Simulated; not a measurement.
Job for the program: R-CCSD(T)/aug-cc-pV(D+d)Z on H2O (SMILES O) with ghost functions, monomers drawn apart or pushed together. Files ending in .json are basis or fitting sets from the Basis Set Exchange.

Input:
```yaml
crystal:
  periodic: [false, false, false]
  atoms:
    - {symbol: O, position_ang: [0.06629290, 0.37067383, -0.00444938]}
    - {symbol: H, position_ang: [0.92963070, 0.60299616, -0.36283647]}
    - {symbol: H, position_ang: [-0.20267787, -0.42895236, -0.46928015]}
basis:
  gaussian:
    orbitals: aug-cc-pV_D+d_Z.json
    ghost_atoms:
      - {symbol: S, position_ang: [-0.01508441, -0.00773546, 4.32593655]}
      - {symbol: H, position_ang: [-0.03921119, 0.16650773, 2.98877577]}
      - {symbol: H, position_ang: [-0.92605874, 0.95501725, 4.53755190]}
magnetization: {spin_polarized: false}
correlation: {method: ccsd_t, electrons: outside_noble_gas}
scf: {lower_state_search: off}
```

Program output:

```
WARN dft: RAYON_NUM_THREADS=1 ignored (pool sized by the plan → 1); use --threads N
Functional definition: HF
these checks for a lower state are left out or cut short: stability, starts, cluster_reference, orbital_swaps, neighbouring_geometries, increment
integrals: 0.08 GiB planned
738 factors; integrals over basis functions are off by at most 1.6e-3 eV
mean field: 0.11 GiB planned
mean field evaluation 1: about -2067.3152 eV, gradient 3.3e1 eV
mean field evaluation 2: about -2067.3145 eV, gradient 3.3e1 eV
mean field evaluation 4: about -2069.1762 eV, gradient 1.5e0 eV
mean field evaluation 8: about -2069.1839 eV, gradient 5.9e-4 eV
mean field -2069.18390821 eV, -76.0411060834 hartree, gradient 2.1e-6 eV, S^2 0.000000; 0 other end points of the search recorded, 0 dependent functions left out
1 core orbitals not correlated
reference -2069.18390821 eV, -76.0411060834 hartree; 4, 4 occupied and 86, 86 virtual orbitals, 738 factors
second order -5.98480899 eV of doubles, -0.00000000 eV of singles
coupled cluster: 0.28 GiB planned
cycle   1  -6.04174560 eV  change   -5.7e-2 eV  update   5.2e-2
cycle   2  -6.16206078 eV  change   -1.2e-1 eV  update   1.4e-2
cycle   3  -6.19805538 eV  change   -3.6e-2 eV  update   7.1e-3
cycle   4  -6.19565832 eV  change    2.4e-3 eV  update   1.2e-3
cycle   5  -6.19532130 eV  change    3.4e-4 eV  update   4.4e-4
cycle   6  -6.19545502 eV  change   -1.3e-4 eV  update   1.2e-4
cycle   7  -6.19541813 eV  change    3.7e-5 eV  update   4.1e-5
cycle   8  -6.19540261 eV  change    1.6e-5 eV  update   1.3e-5
cycle   9  -6.19540136 eV  change    1.2e-6 eV  update   4.7e-6
perturbative correction -0.14339688 eV, -0.0052697383 hartree
Total energy: -2075.52270646 eV, -76.2740526224 hartree
Checks for a lower state left out: stability, starts, cluster_reference, orbital_swaps, neighbouring_geometries, increment
```

The calculation finished and met its thresholds.

Cost: about 2.6 core-seconds (a rough figure).
